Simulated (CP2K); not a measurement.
# BH2S (SMILES [BH]S) at PM6

Aim: the vertical electron affinity of BH2S at PM6, from 2 runs. 

The calculation is run with CP2K 2026.2.

4 further runs of the same task are left out: 3 that didn't finish, 1 set aside as unsound or not needed.

### Step 1. The system as given

BH2S has 4 atoms, charge 0, and is taken as a doublet. SMILES: `[BH]S`. The coordinates come from a GFN2-xTB relaxation.

Bond lengths: B1–S2 1.721 Å, B1–H3 1.159 Å, S2–H4 1.355 Å. Angles: B1–S2–H4 103.9°, S2–B1–H3 129.6°.

### Step 2. Energy and forces at PM6

The input, qs.inp:

```
&GLOBAL
   PROJECT qs
   RUN_TYPE ENERGY_FORCE
   PRINT_LEVEL MEDIUM
&END

&FORCE_EVAL
   METHOD QUICKSTEP
   &DFT
      MULTIPLICITY 2
      LSD T
      &QS
         METHOD PM6
         EPS_DEFAULT 1.0E-10
         &SE
            &COULOMB
               CUTOFF [angstrom] 50
               RC_RANGE [angstrom] 0
            &END
            &EXCHANGE
               CUTOFF [angstrom] 50
               RC_RANGE [angstrom] 0
            &END
         &END
      &END
      &POISSON
         PERIODIC NONE
         POISSON_SOLVER ANALYTIC
      &END
      &SCF
         SCF_GUESS ATOMIC
         EPS_SCF 1.0E-07
         MAX_SCF 80
         ADDED_MOS 8
         &DIAGONALIZATION
            ALGORITHM STANDARD
         &END
         &MIXING
            METHOD DIRECT_P_MIXING
            ALPHA 0.4
         &END
      &END
      &PRINT
         &MOMENTS
            PERIODIC F
            REFERENCE COM
            MAX_MOMENT 1
         &END
         &MO ON
            ENERGIES T
            OCCUPATION_NUMBERS T
            NDIGITS 6
            &EACH
               QS_SCF 0
            &END
            ADD_LAST NUMERIC
         &END
         &HIRSHFELD OFF
         &END
      &END
   &END
   &SUBSYS
      &CELL
         ABC 17 18.6 18
         PERIODIC NONE
      &END
      &COORD
         B      0.385960    -0.347990     0.780090
         S     -0.038390     1.109810    -0.031020
         H      0.247360    -1.448620     0.442720
         H     -0.594920     0.686800    -1.191790
      &END
      &TOPOLOGY
         &CENTER_COORDINATES
         &END
      &END
   &END
   &PRINT
      &FORCES ON
      &END
   &END
&END
```

Launch:

```console
$ OMP_NUM_THREADS=1 cp2k.psmp -i qs.inp > qs.out 2>&1
```

Standard output:

```text
CP2K| version string:                                       CP2K version 2026.2
[...]
 GLOBAL| Method name                                                        CP2K
[...]
 GLOBAL| Run type                                                   ENERGY_FORCE
[...]
                             - Atoms:                                          4
[...]
                             - Spherical basis functions:                     15
[...]
 Number of electrons:                                                          6
[...]
     1 P_Mix/Diag. 0.40E+00    0.0     0.54499560        -7.3306500426 -7.33E+00
[...]
    68 DIIS/Diag.  0.83E-07    0.0     0.00000010        -9.3810798009 -1.53E-13
  *** SCF run converged in    68 steps ***
  Core-core repulsion energy [eV]:                            239.00748030551497
  Core Hamiltonian energy [eV]:                              -378.15364516087345
  Two-electron integral energy [eV]:                         -232.25199719433891
  Electronic energy [eV]:                                    -494.27964375804288
  Total energy [eV]:                                         -255.27216345252796
  Atomic reference energy [eV]:                               257.05621703256560
  Heat of formation [kcal/mol]:                                41.14125617674214
[...]
 SE_DIPOLE| Moment [Debye]          0.34899199       1.47915685       0.78236174
 SE_DIPOLE| Derivative [a.u.]       0.00000000       0.00000000       0.00000000
 ENERGY| Total FORCE_EVAL ( QS ) energy [hartree]             -9.381079800946132
 FORCES| Atomic forces [hartree/bohr]
 FORCES|   Atom     x               y               z               |f|
 FORCES|      1 -6.03790615E-03  1.79458572E-02 -1.17785052E-02   2.22989526E-02
 FORCES|      2  2.79067618E-03 -9.36502409E-03  5.46173553E-03   1.11947356E-02
 FORCES|      3  2.81863093E-03 -1.30376215E-02  5.28810838E-03   1.43488099E-02
 FORCES|      4  4.28599046E-04  4.45678843E-03  1.02866129E-03   4.59399655E-03
 FORCES| Sum     1.04083409E-17  2.77555756E-17  8.15320034E-17
 FORCES| Total atomic force                                       8.67535193E-17
[...]
```

Run time: 1.1 s. Hardware: 1 thread of Intel Xeon 6975P-C (Granite Rapids), shared host; peak memory 0.18 GiB.

### Step 3. The singlet anion at the same level

The input, calc.inp:

```
&GLOBAL
  PROJECT calc
  RUN_TYPE ENERGY_FORCE
  PRINT_LEVEL MEDIUM
&END GLOBAL

&FORCE_EVAL
  METHOD QS
  &DFT
    CHARGE -1
    ! Quickstep
    &QS
      METHOD PM6
      EPS_DEFAULT 1.0E-10
      &SE
        &COULOMB
          CUTOFF [angstrom] 50
          RC_RANGE [angstrom] 0
        &END COULOMB
        &EXCHANGE
          CUTOFF [angstrom] 50
          RC_RANGE [angstrom] 0
        &END EXCHANGE
      &END SE
    &END QS
    ! cluster boundary conditions
    &POISSON
      PERIODIC NONE
      POISSON_SOLVER ANALYTIC
    &END POISSON
    &SCF
      SCF_GUESS ATOMIC
      EPS_SCF 1.0E-07
      MAX_SCF 50
      &OT
        MINIMIZER DIIS
        PRECONDITIONER FULL_ALL
      &END OT
      &OUTER_SCF
        EPS_SCF 1.0E-07
        MAX_SCF 8
      &END OUTER_SCF
    &END SCF
    ! extra output
    &PRINT
      &MOMENTS
        PERIODIC F
        REFERENCE COM
        MAX_MOMENT 1
      &END MOMENTS
      &MO_CUBES
        NLUMO 1
        NHOMO -1
        WRITE_CUBE F
      &END MO_CUBES
      &HIRSHFELD OFF
      &END HIRSHFELD
    &END PRINT
  &END DFT
  ! atoms, cell and kinds
  &SUBSYS
    &CELL
      ABC 17 18.6 18
      PERIODIC NONE
    &END CELL
    &COORD
      B      0.385960    -0.347990     0.780090
      S     -0.038390     1.109810    -0.031020
      H      0.247360    -1.448620     0.442720
      H     -0.594920     0.686800    -1.191790
    &END COORD
    &TOPOLOGY
      &CENTER_COORDINATES
      &END CENTER_COORDINATES
    &END TOPOLOGY
  &END SUBSYS
  &PRINT
    &FORCES ON
    &END FORCES
  &END PRINT
&END FORCE_EVAL
```

Launch:

```console
$ OMP_NUM_THREADS=1 cp2k.psmp -i calc.inp > calc.out 2>&1
```

Standard output:

```text
CP2K| version string:                                       CP2K version 2026.2
[...]
 GLOBAL| Method name                                                        CP2K
[...]
 GLOBAL| Run type                                                   ENERGY_FORCE
[...]
                             - Atoms:                                          4
[...]
                             - Spherical basis functions:                     15
[...]
 Number of electrons:                                                         12
[...]
     1 OT DIIS     0.15E+00    0.0     0.25282108        -7.9429719220 -7.94E+00
[...]
     5 OT DIIS     0.15E+00    0.0     0.00000004        -9.4065762280 -3.52E-13
  *** SCF run converged in     5 steps ***
  Core-core repulsion energy [eV]:                            239.00748030551497
  Core Hamiltonian energy [eV]:                              -399.33491025834212
  Two-electron integral energy [eV]:                         -191.27705312701306
  Electronic energy [eV]:                                    -494.97343682184868
  Total energy [eV]:                                         -255.96595651633370
  Atomic reference energy [eV]:                               257.05621703256560
  Heat of formation [kcal/mol]:                                25.14200677579280
[...]
 SE_DIPOLE| Moment [Debye]          1.66672101      -1.42769934       3.37447634
 SE_DIPOLE| Derivative [a.u.]       0.00000000       0.00000000       0.00000000
 *** WARNING in qs_scf_post_se.F:140 :: Printing of MO cube files not ***
 *** implemented for Semi-Empirical method.                           ***
 ENERGY| Total FORCE_EVAL ( QS ) energy [hartree]             -9.406576228009932
 FORCES| Atomic forces [hartree/bohr]
 FORCES|   Atom     x               y               z               |f|
 FORCES|      1  1.94283137E-02  1.96892560E-02  4.07555637E-02   4.92558844E-02
 FORCES|      2 -8.21766984E-03 -2.29925852E-02 -1.77233014E-02   3.01712526E-02
 FORCES|      3 -8.32531014E-03 -1.46258717E-02 -1.77483599E-02   2.44587651E-02
 FORCES|      4 -2.88533375E-03  1.79292008E-02 -5.28390243E-03   1.89129854E-02
 FORCES| Sum     3.64291930E-17 -6.24500451E-17 -7.97972799E-17
 FORCES| Total atomic force                                       1.07678689E-16
[...]
```

Run time: 1.6 s. Hardware: 1 thread of Intel Xeon 6975P-C (Granite Rapids), shared host; peak memory 0.18 GiB.

### Step 4. Results

Level: PM6.

```
                                                quantity          value
                              doublet BH2S: total energy    -9.38108 Eh
                             doublet BH2S: dipole moment         1.71 D
        doublet BH2S: HOMO energy (highest over α and β)       -8.57 eV
         doublet BH2S: LUMO energy (lowest over α and β)       -0.51 eV
 doublet BH2S: heat of formation at this unrelaxed shape  41.1 kcal/mol
                  doublet BH2S: largest force on an atom     1.147 eV/Å
                             singlet anion: total energy    -9.40658 Eh
singlet anion: heat of formation at this unrelaxed shape  25.1 kcal/mol
                 singlet anion: largest force on an atom     2.533 eV/Å
       vertical electron affinity (to the singlet anion)       0.694 eV
```

**Reading.** At fixed nuclei the extra electron is bound by 0.69 eV (16.0 kcal/mol). The largest force (doublet BH2S) is 1.15 eV/Å: the shape isn't a stationary point for this species at this level. A minimal valence basis can't be trusted even for the sign of an electron affinity.
